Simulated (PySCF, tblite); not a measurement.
# CHNO: changes of charge

Wanted: changes of charge for CHNO (`N=C=O`).

Programs: tblite 0.8.0 and PySCF 2.14.0, with routines of our own; each step states its level. All values are computed. Atoms count from 0.

### Step 1. The system as given

4 atoms, charge 0, multiplicity 1; geometry from: start built from the parent or by distance geometry.

### Step 2. Optimising the geometry with GFN2-xTB

The job: settings as JSON, then the geometry in Å.

```
{"job": {"kind": "relax", "xc": "GFN2-xTB", "basis": "xTB"}, "charge": 0, "multiplicity": 1}
N     -0.726100     0.303100    -0.168400
C      0.443300     0.098300    -0.465000
O      1.645400    -0.150800    -0.725800
H     -1.342200    -0.241000     0.441800
```

Run with:

```
> OMP_NUM_THREADS=1 python redox_run.py task.json out
```

This one command runs all jobs of the session in turn.

The program printed:

```text
step      E/eV     max force
  0    -261.67051    7.834
  1    -261.63547   15.628
  2    -262.09099    6.421
  3    -262.15309    3.389
  4    -262.23780    0.931
  5    -262.25034    0.505
  6    -262.26409    0.596
  7    -262.26946    0.396
  8    -262.27238    0.234
  9    -262.27717    0.358
 10    -262.28079    0.396
 11    -262.28264    0.230
 12    -262.28300    0.040
 13    -262.28301    0.005
```

The steps of the relaxation: (the energy doesn't fall at every step)

| step | energy from step 0 (eV) | largest force (eV/Å) |
| --- | --- | --- |
| 0 | 0.0000 | 7.8344 |
| 1 | 0.0350 | 15.6282 |
| 2 | -0.4205 | 6.4212 |
| 3 | -0.4826 | 3.3887 |
| 4 | -0.5673 | 0.9312 |
| 5 | -0.5798 | 0.5051 |
| 6 | -0.5936 | 0.5963 |
| 7 | -0.5990 | 0.3956 |
| 8 | -0.6019 | 0.2342 |
| 9 | -0.6067 | 0.3582 |
| 10 | -0.6103 | 0.3962 |
| 11 | -0.6121 | 0.2297 |
| 12 | -0.6125 | 0.0397 |
| 13 | -0.6125 | 0.0047 |

Distances of close pairs at the start and the end, largest changes first:

```csv
bond,before (Å),after (Å),change (Å)
C1–O2,1.255,1.154,-0.101
N0–C1,1.224,1.191,-0.033
N0–H3,1.024,0.993,-0.031
```

The next job starts from the end point, and lists it.

### Step 3. Harmonic vibrations with GFN2-xTB

The job: settings as JSON, then the geometry in Å.

```
{"job": {"kind": "ir", "xc": "GFN2-xTB", "basis": "xTB"}, "charge": 0, "multiplicity": 1}
N     -0.657948     0.239691    -0.151031
C      0.480741    -0.002134    -0.401880
O      1.574244    -0.061764    -0.765591
H     -1.376569    -0.166248     0.401154
```

The program printed:

```text
mode    cm-1     km/mol
  1     528.1     23.03
  2     553.7      3.05
  3     685.5    262.01
  4    1405.0      5.60
  5    2511.7    968.90
  6    3637.6     91.45
ZPE 55.755  H(298)-E 67.029  G(298)-E -4.019 kJ/mol  S 238.30 J/(mol K)
```

Which atoms move in the most intense modes:

| cm⁻¹ | km/mol | atoms |
| --- | --- | --- |
| 528 | 23.0 | C1 59 %, H3 20 %, O2 15 % |
| 554 | 3.0 | C1 60 %, H3 22 %, O2 14 % |
| 686 | 262.0 | H3 69 %, N0 18 %, C1 12 % |
| 1405 | 5.6 | O2 48 %, N0 47 % |
| 2512 | 968.9 | C1 72 %, O2 14 %, N0 13 % |
| 3638 | 91.5 | H3 92 % |

### Step 4. Geometry optimisation at PBE0-D3(BJ)/ma-def2-SVP

The job: settings as JSON, then the geometry in Å.

```
{"job": {"xc": "PBE0", "basis": "ma-def2-SVP", "d3": "d3bj", "grid": 1, "kind": "geom"}, "charge": 0, "multiplicity": 1}
N     -0.657948     0.239691    -0.151031
C      0.480741    -0.002134    -0.401880
O      1.574244    -0.061764    -0.765591
H     -1.376569    -0.166248     0.401154
```

The program printed:

```text
step   0  E = -168.37856367  max force = 0.027262
step   1  E = -168.38009215  max force = 0.002125
step   2  E = -168.38017362  max force = 0.001716
step   3  E = -168.38019461  max force = 0.000254
step   4  E = -168.38019543  max force = 0.000067
optimisation converged
```

Run time: 3 s. Hardware: 1 thread of Arm Neoverse V1, shared host.

Step by step:

| step | energy from step 0 (eV) | largest force component (eV/Å) |
| --- | --- | --- |
| 0 | 0.0000 | 1.4019 |
| 1 | -0.0416 | 0.1093 |
| 2 | -0.0438 | 0.0882 |
| 3 | -0.0444 | 0.0131 |
| 4 | -0.0444 | 0.0034 |

Close pairs (by a distance rule), those that changed most:

```
 bond  before (Å)  after (Å)  change (Å)
N0–C1       1.191      1.210      +0.019
N0–H3       0.993      1.008      +0.015
C1–O2       1.154      1.164      +0.011
```

The next job starts from the end point, and lists it.

| at the end point | value |
| --- | --- |
| point group (found at 0.08 Å tolerance) | Cs |
| rotational constants (GHz, main isotopes) | 997.5, 11.059, 10.938 |
| dipole moment (D) | 2.38 |

### Step 5. Harmonic vibrations (CHNO): PBE0-D3(BJ)/ma-def2-SVP

The job: settings as JSON, then the geometry in Å.

```
{"job": {"xc": "PBE0", "basis": "ma-def2-SVP", "d3": "d3bj", "grid": 2, "kind": "hessian"}, "charge": 0, "multiplicity": 1}
N     -0.693052     0.270314    -0.162189
C      0.465759     0.044650    -0.426774
O      1.576857    -0.057719    -0.759940
H     -1.329243    -0.242644     0.428740
```

The program printed:

```text
coarse grid: 3856 points
cycle   1  E = -168.2727585186  dE =  5.398e-01  |g| = 6.429e-01  |ddm| = 2.523e+00
cycle   2  E = -168.0436945277  dE =  2.291e-01  |g| = 1.286e+00  |ddm| = 1.402e+00
cycle   3  E = -168.3423915116  dE = -2.987e-01  |g| = 2.309e-01  |ddm| = 9.432e-01
cycle   4  E = -168.3534803350  dE = -1.109e-02  |g| = 5.666e-02  |ddm| = 2.046e-01
cycle   5  E = -168.3541827487  dE = -7.024e-04  |g| = 8.553e-03  |ddm| = 5.301e-02
cycle   6  E = -168.3542002460  dE = -1.750e-05  |g| = 1.796e-03  |ddm| = 9.928e-03
cycle   7  E = -168.3542009579  dE = -7.119e-07  |g| = 2.138e-04  |ddm| = 1.845e-03
final grid: 38784 points
cycle   8  E = -168.3801904122  dE =  8.305e-06  |g| = 1.037e-02  |ddm| = 1.631e-02
cycle   9  E = -168.3800965258  dE =  9.389e-05  |g| = 2.386e-02  |ddm| = 2.250e-02
cycle  10  E = -168.3802110429  dE = -1.145e-04  |g| = 1.122e-03  |ddm| = 1.655e-02
cycle  11  E = -168.3802113484  dE = -3.055e-07  |g| = 2.380e-04  |ddm| = 1.142e-03
cycle  12  E = -168.3802113587  dE = -1.031e-08  |g| = 4.637e-05  |ddm| = 1.896e-04
cycle  13  E = -168.3802113592  dE = -4.792e-10  |g| = 1.242e-05  |ddm| = 4.951e-05
cycle  14  E = -168.3802113593  dE = -3.726e-11  |g| = 1.272e-06  |ddm| = 1.158e-05
converged SCF energy = -168.3802113593

mode    cm-1
  1     538.2
  2     640.4
  3     682.3
  4    1377.8
  5    2418.6
  6    3762.4
ZPE 56.342  H(298)-E 67.478  G(298)-E -3.702 kJ/mol  S 238.74 J/(mol K)
```

Wall time 9.2 s (1 thread of Arm Neoverse V1, shared host); peak memory 0.68 GiB.

Zero-point energy 56.34 kJ/mol (xTB gave 55.76).

### Step 6. Single point (CHNO): wB97X-D3(BJ)/ma-def2-TZVP

Geometry: PBE0-D3(BJ)/ma-def2-SVP.

The job: settings as JSON, then the geometry in Å.

```
{"job": {"kind": "sp", "xc": "wB97X", "basis": "ma-def2-TZVP", "d3": "d3bj", "grid": 2}, "charge": 0, "multiplicity": 1}
N     -0.693052     0.270314    -0.162189
C      0.465759     0.044650    -0.426774
O      1.576857    -0.057719    -0.759940
H     -1.329243    -0.242644     0.428740
```

The program printed:

```text
coarse grid: 3856 points
cycle   1  E = -168.6938845744  dE =  5.598e-01  |g| = 7.129e-01  |ddm| = 1.652e+00
cycle   2  E = -168.6415463355  dE =  5.234e-02  |g| = 9.611e-01  |ddm| = 7.976e-01
cycle   3  E = -168.7923758054  dE = -1.508e-01  |g| = 1.033e-01  |ddm| = 4.299e-01
cycle   4  E = -168.7940482645  dE = -1.672e-03  |g| = 4.526e-02  |ddm| = 6.571e-02
cycle   5  E = -168.7944611815  dE = -4.129e-04  |g| = 5.730e-03  |ddm| = 2.526e-02
cycle   6  E = -168.7944730072  dE = -1.183e-05  |g| = 1.060e-03  |ddm| = 6.041e-03
cycle   7  E = -168.7944740799  dE = -1.073e-06  |g| = 3.681e-04  |ddm| = 2.053e-03
final grid: 38784 points
cycle   8  E = -168.7912259376  dE = -1.565e-05  |g| = 4.422e-03  |ddm| = 3.117e-02
cycle   9  E = -168.7912226620  dE =  3.276e-06  |g| = 6.222e-03  |ddm| = 4.037e-03
cycle  10  E = -168.7912290792  dE = -6.417e-06  |g| = 2.847e-04  |ddm| = 2.672e-03
cycle  11  E = -168.7912290947  dE = -1.554e-08  |g| = 1.963e-04  |ddm| = 2.480e-04
cycle  12  E = -168.7912291024  dE = -7.656e-09  |g| = 3.414e-05  |ddm| = 1.033e-04
converged SCF energy = -168.7912291024
```

It took 1.2 s on 1 thread of Arm Neoverse V1, shared host.

### Step 7. Single point (CHNO+ (doublet)): wB97X-D3(BJ)/ma-def2-TZVP

Geometry: PBE0-D3(BJ)/ma-def2-SVP, that of another charge or spin state.

The job: settings as JSON, then the geometry in Å.

```
{"job": {"kind": "sp", "xc": "wB97X", "basis": "ma-def2-TZVP", "d3": "d3bj", "grid": 2}, "charge": 1, "multiplicity": 2}
N     -0.693052     0.270314    -0.162189
C      0.465759     0.044650    -0.426774
O      1.576857    -0.057719    -0.759940
H     -1.329243    -0.242644     0.428740
```

The program printed:

```text
final grid: 38784 points
cycle   1  E = -168.3590615363  dE = -4.073e-10  |g| = 9.448e-06  |ddm| = 1.714e-05
converged SCF energy = -168.3590615363
```

Wall time 6.1 s (1 thread of Arm Neoverse V1, shared host).

### Step 8. Optimising the geometry with GFN2-xTB

This step treats CHNO+ (doublet), labelled `[NH+]=C=O` (the label fixes atoms and charge, not where charge and spin sit).

The job: settings as JSON, then the geometry in Å.

```
{"job": {"kind": "relax", "xc": "GFN2-xTB", "basis": "xTB"}, "charge": 1, "multiplicity": 2}
N     -0.676800     0.264200    -0.167500
C      0.455000     0.053300    -0.449800
O      1.594300    -0.065300    -0.756700
H     -1.331700    -0.228000     0.408100
```

The program printed:

```text
step      E/eV     max force
  0    -245.06580    6.896
  1    -244.39607   19.131
  2    -245.24107    1.858
  3    -245.26573    1.147
  4    -245.28059    0.705
  5    -245.29232    0.893
  6    -245.34009    1.172
  7    -245.35681    0.592
  8    -245.36617    0.479
  9    -245.37448    0.772
 10    -245.38088    0.704
 11    -245.38452    0.259
 12    -245.38446    0.255
 13    -245.38530    0.064
 14    -245.38541    0.063
 15    -245.38597    0.040
 16    -245.38601    0.008
```

Along the way: (the energy doesn't fall at every step)

| step | energy from step 0 (eV) | largest force (eV/Å) |
| --- | --- | --- |
| 0 | 0.0000 | 6.8958 |
| 1 | 0.6697 | 19.1306 |
| 2 | -0.1753 | 1.8578 |
| 3 | -0.1999 | 1.1473 |
| 4 | -0.2148 | 0.7048 |
| 5 | -0.2265 | 0.8933 |
| 6 | -0.2743 | 1.1724 |
| 7 | -0.2910 | 0.5924 |
| 8 | -0.3004 | 0.4791 |
| 9 | -0.3087 | 0.7722 |
| 10 | -0.3151 | 0.7035 |
| 11 | -0.3187 | 0.2593 |
| 12 | -0.3187 | 0.2554 |
| 13 | -0.3195 | 0.0641 |
| 14 | -0.3196 | 0.0631 |
| 15 | -0.3202 | 0.0403 |
| 16 | -0.3202 | 0.0083 |

Close pairs (by a distance rule), those that changed most:

| bond | before (Å) | after (Å) | change (Å) |
| --- | --- | --- | --- |
| C1–O2 | 1.186 | 1.135 | -0.051 |
| N0–C1 | 1.185 | 1.208 | +0.022 |
| N0–H3 | 1.001 | 1.015 | +0.014 |

The end geometry stands in the next job.

### Step 9. Vibrational analysis with GFN2-xTB

The job: settings as JSON, then the geometry in Å.

```
{"job": {"kind": "ir", "xc": "GFN2-xTB", "basis": "xTB"}, "charge": 1, "multiplicity": 2}
N     -0.582832    -0.008072    -0.018152
C      0.546148     0.020310    -0.446371
O      1.607336     0.048085    -0.848370
H     -1.529862    -0.036176     0.347022
```

The program printed:

```text
mode    cm-1     km/mol
  1     225.4    193.89
  2     226.3    193.87
  3     504.7      0.42
  4     504.8      0.42
  5    1383.9     10.17
  6    2209.9    111.00
  7    3295.5    724.02
ZPE 49.947  H(298)-E 62.541  G(298)-E -10.230 kJ/mol  S 244.07 J/(mol K)
```

The strongest bands and the atoms that carry them (share of the mass-weighted mode):

```
cm⁻¹  km/mol                      atoms
 225   193.9           H3 75 %, N0 19 %
 226   193.9           H3 75 %, N0 19 %
 505     0.4  C1 66 %, O2 16 %, H3 13 %
 505     0.4  C1 66 %, O2 16 %, H3 13 %
1384    10.2           N0 51 %, O2 43 %
2210   111.0           C1 71 %, O2 20 %
3296   724.0                    H3 91 %
```

### Step 10. Relaxing the molecule at PBE0-D3(BJ)/ma-def2-SVP

This step treats CHNO+ (doublet), labelled `[NH+]=C=O` (the label fixes atoms and charge, not where charge and spin sit).

The job: settings as JSON, then the geometry in Å.

```
{"job": {"xc": "PBE0", "basis": "ma-def2-SVP", "d3": "d3bj", "grid": 1, "kind": "geom"}, "charge": 1, "multiplicity": 2}
N     -0.582832    -0.008072    -0.018152
C      0.546148     0.020310    -0.446371
O      1.607336     0.048085    -0.848370
H     -1.529862    -0.036176     0.347022
```

The program printed:

```text
step   0  E = -167.94654216  max force = 0.039701
step   1  E = -167.94749757  max force = 0.004927
step   2  E = -167.94751935  max force = 0.000725
step   3  E = -167.94759068  max force = 0.008981
step   4  E = -167.94765372  max force = 0.004975
step   5  E = -167.94774556  max force = 0.003224
step   6  E = -167.94805933  max force = 0.015699
step   7  E = -167.94841534  max force = 0.005942
step   8  E = -167.94893885  max force = 0.019470
step   9  E = -167.94947184  max force = 0.043770
step  10  E = -167.95011936  max force = 0.053271
step  11  E = -167.95139869  max force = 0.029397
step  12  E = -167.95168266  max force = 0.011568
step  13  E = -167.95182693  max force = 0.001018
step  14  E = -167.95182811  max force = 0.000248
optimisation converged
```

Run time: 14 s. Hardware: 1 thread of Arm Neoverse V1, shared host.

Along the way:

| step | energy from step 0 (eV) | largest force component (eV/Å) |
| --- | --- | --- |
| 0 | 0.0000 | 2.0415 |
| 1 | -0.0260 | 0.2534 |
| 2 | -0.0266 | 0.0373 |
| 3 | -0.0285 | 0.4618 |
| 4 | -0.0302 | 0.2558 |
| 5 | -0.0327 | 0.1658 |
| 6 | -0.0413 | 0.8073 |
| 7 | -0.0510 | 0.3056 |
| 8 | -0.0652 | 1.0012 |
| 9 | -0.0797 | 2.2507 |
| 10 | -0.0973 | 2.7393 |
| 11 | -0.1322 | 1.5117 |
| 12 | -0.1399 | 0.5949 |
| 13 | -0.1438 | 0.0523 |
| 14 | -0.1438 | 0.0128 |

Distances of close pairs at the start and the end, largest changes first:

```csv
bond,before (Å),after (Å),change (Å)
N0–C1,1.208,1.258,+0.050
N0–H3,1.015,1.036,+0.021
C1–O2,1.135,1.138,+0.003
```

The end geometry stands in the next job.

```csv
at the end point,value
point group (found at 0.08 Å tolerance),Cs
"rotational constants (GHz, main isotopes)","872.9, 10.883, 10.749"
⟨S²⟩,0.771
```

### Step 11. Harmonic vibrations (CHNO+ (doublet), [NH+]=C=O): PBE0-D3(BJ)/ma-def2-SVP

The job: settings as JSON, then the geometry in Å.

```
{"job": {"xc": "PBE0", "basis": "ma-def2-SVP", "d3": "d3bj", "grid": 2, "kind": "hessian"}, "charge": 1, "multiplicity": 2}
N     -0.753931     0.067010    -0.293971
C      0.490791     0.015601    -0.469308
O      1.581206     0.002765    -0.795664
H     -1.268970    -0.062104     0.595849
```

The program printed:

```text
coarse grid: 3856 points
cycle   1  E = -167.8017002896  dE =  9.675e-01  |g| = 4.946e-01  |ddm| = 1.764e+00
cycle   2  E = -167.1908663126  dE =  6.108e-01  |g| = 1.327e+00  |ddm| = 1.224e+00
cycle   3  E = -167.9195420314  dE = -7.287e-01  |g| = 1.051e-01  |ddm| = 8.798e-01
cycle   4  E = -167.9235216130  dE = -3.980e-03  |g| = 6.186e-02  |ddm| = 1.500e-01
cycle   5  E = -167.9253501180  dE = -1.829e-03  |g| = 2.267e-02  |ddm| = 6.582e-02
cycle   6  E = -167.9256348346  dE = -2.847e-04  |g| = 6.623e-03  |ddm| = 1.964e-02
cycle   7  E = -167.9257119593  dE = -7.712e-05  |g| = 2.320e-03  |ddm| = 1.443e-02
cycle   8  E = -167.9257234063  dE = -1.145e-05  |g| = 7.443e-04  |ddm| = 6.482e-03
cycle   9  E = -167.9257247171  dE = -1.311e-06  |g| = 2.934e-04  |ddm| = 2.452e-03
final grid: 38784 points
cycle  10  E = -167.9518121390  dE =  9.611e-06  |g| = 7.954e-03  |ddm| = 1.180e-02
cycle  11  E = -167.9516786970  dE =  1.334e-04  |g| = 1.987e-02  |ddm| = 1.732e-02
cycle  12  E = -167.9518377168  dE = -1.590e-04  |g| = 2.345e-04  |ddm| = 1.264e-02
cycle  13  E = -167.9518377871  dE = -7.027e-08  |g| = 1.924e-04  |ddm| = 4.692e-04
cycle  14  E = -167.9518378248  dE = -3.770e-08  |g| = 1.256e-04  |ddm| = 2.872e-04
cycle  15  E = -167.9518378447  dE = -1.990e-08  |g| = 4.580e-05  |ddm| = 2.427e-04
cycle  16  E = -167.9518378484  dE = -3.681e-09  |g| = 1.310e-05  |ddm| = 1.421e-04
cycle  17  E = -167.9518378487  dE = -3.090e-10  |g| = 5.295e-06  |ddm| = 3.194e-05
cycle  18  E = -167.9518378489  dE = -1.867e-10  |g| = 4.053e-06  |ddm| = 2.829e-05
cycle  19  E = -167.9518378491  dE = -2.092e-10  |g| = 2.519e-06  |ddm| = 4.389e-05
cycle  20  E = -167.9518378492  dE = -1.291e-10  |g| = 8.943e-07  |ddm| = 5.563e-05
cycle  21  E = -167.9518378492  dE = -1.128e-11  |g| = 2.211e-07  |ddm| = 1.749e-05
converged SCF energy = -167.9518378492

mode    cm-1
  1     487.9
  2     517.8
  3     658.0
  4    1260.9
  5    2116.9
  6    3441.9
ZPE 50.741  H(298)-E 62.203  G(298)-E -11.396 kJ/mol  S 246.85 J/(mol K)
```

Wall time 18 s (1 thread of Arm Neoverse V1, shared host); peak memory 0.74 GiB.

Zero-point energy 50.74 kJ/mol (xTB gave 49.95).

### Step 12. Single point (CHNO): wB97X-D3(BJ)/ma-def2-TZVP

Geometry: PBE0-D3(BJ)/ma-def2-SVP, that of another charge or spin state.

The job: settings as JSON, then the geometry in Å.

```
{"job": {"kind": "sp", "xc": "wB97X", "basis": "ma-def2-TZVP", "d3": "d3bj", "grid": 2}, "charge": 0, "multiplicity": 1}
N     -0.753931     0.067010    -0.293971
C      0.490791     0.015601    -0.469308
O      1.581206     0.002765    -0.795664
H     -1.268970    -0.062104     0.595849
```

The program printed:

```text
coarse grid: 3856 points
cycle   1  E = -168.6897766946  dE =  5.094e-01  |g| = 7.090e-01  |ddm| = 1.645e+00
cycle   2  E = -168.6472667206  dE =  4.251e-02  |g| = 9.302e-01  |ddm| = 7.842e-01
cycle   3  E = -168.7874572055  dE = -1.402e-01  |g| = 9.136e-02  |ddm| = 4.077e-01
cycle   4  E = -168.7886822289  dE = -1.225e-03  |g| = 4.648e-02  |ddm| = 6.208e-02
cycle   5  E = -168.7891201633  dE = -4.379e-04  |g| = 6.163e-03  |ddm| = 2.606e-02
cycle   6  E = -168.7891333824  dE = -1.322e-05  |g| = 1.171e-03  |ddm| = 6.226e-03
cycle   7  E = -168.7891346007  dE = -1.218e-06  |g| = 4.705e-04  |ddm| = 2.159e-03
final grid: 38784 points
cycle   8  E = -168.7860489146  dE = -1.752e-05  |g| = 4.701e-03  |ddm| = 2.555e-02
cycle   9  E = -168.7860454024  dE =  3.512e-06  |g| = 6.567e-03  |ddm| = 4.270e-03
cycle  10  E = -168.7860525141  dE = -7.112e-06  |g| = 3.204e-04  |ddm| = 2.809e-03
cycle  11  E = -168.7860525338  dE = -1.964e-08  |g| = 2.355e-04  |ddm| = 2.988e-04
cycle  12  E = -168.7860525447  dE = -1.093e-08  |g| = 4.282e-05  |ddm| = 1.228e-04
cycle  13  E = -168.7860525453  dE = -6.289e-10  |g| = 1.316e-05  |ddm| = 5.605e-05
converged SCF energy = -168.7860525453
```

It took 1.4 s on 1 thread of Arm Neoverse V1, shared host.

### Step 13. Single point (CHNO+ (doublet), [NH+]=C=O): wB97X-D3(BJ)/ma-def2-TZVP

Geometry: PBE0-D3(BJ)/ma-def2-SVP.

The job: settings as JSON, then the geometry in Å.

```
{"job": {"kind": "sp", "xc": "wB97X", "basis": "ma-def2-TZVP", "d3": "d3bj", "grid": 2}, "charge": 1, "multiplicity": 2}
N     -0.753931     0.067010    -0.293971
C      0.490791     0.015601    -0.469308
O      1.581206     0.002765    -0.795664
H     -1.268970    -0.062104     0.595849
```

The program printed:

```text
final grid: 38784 points
cycle   1  E = -168.3403231126  dE = -3.398e-02  |g| = 2.424e-01  |ddm| = 3.120e-01
cycle   2  E = -168.3424402826  dE = -2.117e-03  |g| = 2.218e-01  |ddm| = 2.160e-01
cycle   3  E = -168.3617077882  dE = -1.927e-02  |g| = 4.815e-02  |ddm| = 1.182e-01
cycle   4  E = -168.3625454893  dE = -8.377e-04  |g| = 1.744e-02  |ddm| = 2.458e-02
cycle   5  E = -168.3627183231  dE = -1.728e-04  |g| = 6.240e-03  |ddm| = 1.147e-02
cycle   6  E = -168.3627790698  dE = -6.075e-05  |g| = 1.277e-03  |ddm| = 8.791e-03
cycle   7  E = -168.3627829095  dE = -3.840e-06  |g| = 3.463e-04  |ddm| = 2.662e-03
cycle   8  E = -168.3627831801  dE = -2.706e-07  |g| = 1.426e-04  |ddm| = 6.628e-04
cycle   9  E = -168.3627832303  dE = -5.025e-08  |g| = 4.722e-05  |ddm| = 3.092e-04
cycle  10  E = -168.3627832364  dE = -6.104e-09  |g| = 2.000e-05  |ddm| = 1.027e-04
converged SCF energy = -168.3627832364
```

It took 2.5 s on 1 thread of Arm Neoverse V1, shared host.

### Step 14. Single point (CHNO− (doublet)): wB97X-D3(BJ)/ma-def2-TZVP

Geometry: PBE0-D3(BJ)/ma-def2-SVP, that of another charge or spin state.

The job: settings as JSON, then the geometry in Å.

```
{"job": {"kind": "sp", "xc": "wB97X", "basis": "ma-def2-TZVP", "d3": "d3bj", "grid": 2}, "charge": -1, "multiplicity": 2}
N     -0.693052     0.270314    -0.162189
C      0.465759     0.044650    -0.426774
O      1.576857    -0.057719    -0.759940
H     -1.329243    -0.242644     0.428740
```

The program printed:

```text
final grid: 38784 points
cycle   1  E = -168.7640794740  dE = -1.078e-03  |g| = 3.527e-02  |ddm| = 3.837e+00
cycle   2  E = -168.7637498209  dE =  3.297e-04  |g| = 4.969e-02  |ddm| = 1.311e+00
cycle   3  E = -168.7646671705  dE = -9.173e-04  |g| = 4.233e-03  |ddm| = 5.838e-01
cycle   4  E = -168.7646977589  dE = -3.059e-05  |g| = 1.692e-03  |ddm| = 7.250e-01
cycle   5  E = -168.7647268660  dE = -2.911e-05  |g| = 1.137e-03  |ddm| = 9.825e-01
cycle   6  E = -168.7647424733  dE = -1.561e-05  |g| = 7.196e-04  |ddm| = 7.538e-01
cycle   7  E = -168.7647499717  dE = -7.498e-06  |g| = 3.860e-04  |ddm| = 5.891e-01
cycle   8  E = -168.7647518788  dE = -1.907e-06  |g| = 1.542e-04  |ddm| = 3.136e-01
cycle   9  E = -168.7647521782  dE = -2.994e-07  |g| = 6.323e-05  |ddm| = 1.193e-01
cycle  10  E = -168.7647522148  dE = -3.663e-08  |g| = 2.514e-05  |ddm| = 4.331e-02
cycle  11  E = -168.7647522205  dE = -5.747e-09  |g| = 1.293e-05  |ddm| = 1.259e-02
converged SCF energy = -168.7647522205
```

Wall time 2.7 s (1 thread of Arm Neoverse V1, shared host).

(Part 1 of 4 ends here.)
